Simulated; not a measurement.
System: NO, charge 0, doublet. NO (SMILES [N]=O, doublet).
B3LYP-D3(BJ)/def2-TZVP minimum from the program:
```xyz
2

N      0.0000     0.0000    -0.6106
O      0.0000     0.0000     0.5343
```
Charge 0, spin multiplicity 2.

Total energies in hartree. Radicals and triplets start from unrestricted determinants; spin-orbit coupling is neglected. Cores are frozen in correlated methods. No relativity. The UHF reference of NO ([N]=O, doublet) is spin-contaminated (<S^2> up to 0.04 over the pure value in the sets run).

| species | HF/cc-pVTZ | CCSD(T)/cc-pVTZ | HF/cc-pVQZ | CCSD(T)/cc-pVQZ | CCSDT(Q)/cc-pVQZ |
|---|---|---|---|---|---|
| 1: NO (SMILES [N]=O, doublet) | -129.29743 | -129.71669 | -129.30715 | -129.75435 | -129.75612 |
| 2: N (quartet) | -54.40069 | -54.51471 | -54.40372 | -54.52482 | -54.52521 |
| 3: O (triplet) | -74.81176 | -74.97396 | -74.81729 | -74.99357 | -74.99396 |

Work out the enthalpy of formation at 298 K (by atomisation, with harmonic B3LYP-D3(BJ) thermal terms and the atoms' measured values of the G2/97 table; no spin-orbit terms) in kcal/mol: take Hartree-Fock from cc-pVQZ, extrapolate the CCSD(T) correlation energy as X^-3 (X = 3, 4), and add CCSDT(Q) - CCSD(T) in cc-pVQZ. The further terms named in the bracket sum to +0.27783 hartree. 1 hartree = 627.51 kcal/mol.


Species 1: correlation (64·(-0.44720) - 27·(-0.41926))/37 = -0.46759; step -0.00177; E1 = -129.30715 + (-0.46759) + (-0.00177) = -129.77651
Species 2: correlation (64·(-0.12110) - 27·(-0.11402))/37 = -0.12627; step -0.00039; E2 = -54.40372 + (-0.12627) + (-0.00039) = -54.53038
Species 3: correlation (64·(-0.17628) - 27·(-0.16220))/37 = -0.18655; step -0.00039; E3 = -74.81729 + (-0.18655) + (-0.00039) = -75.00423
+1·E1 -1·E2 -1·E3 +0.27783 = 0.03593 hartree = 22.5 kcal/mol. Measured: 21.8 kcal/mol, 91.1 kJ/mol (Active Thermochemical Tables 1.112 (ions: stationary electron), as tabulated in the package chemicals); atomic spin-orbit terms, which the calculations lack, would raise the computed values. The composite differs from it by +0.8 kcal/mol; core, relativistic and spin-orbit terms are not in it.
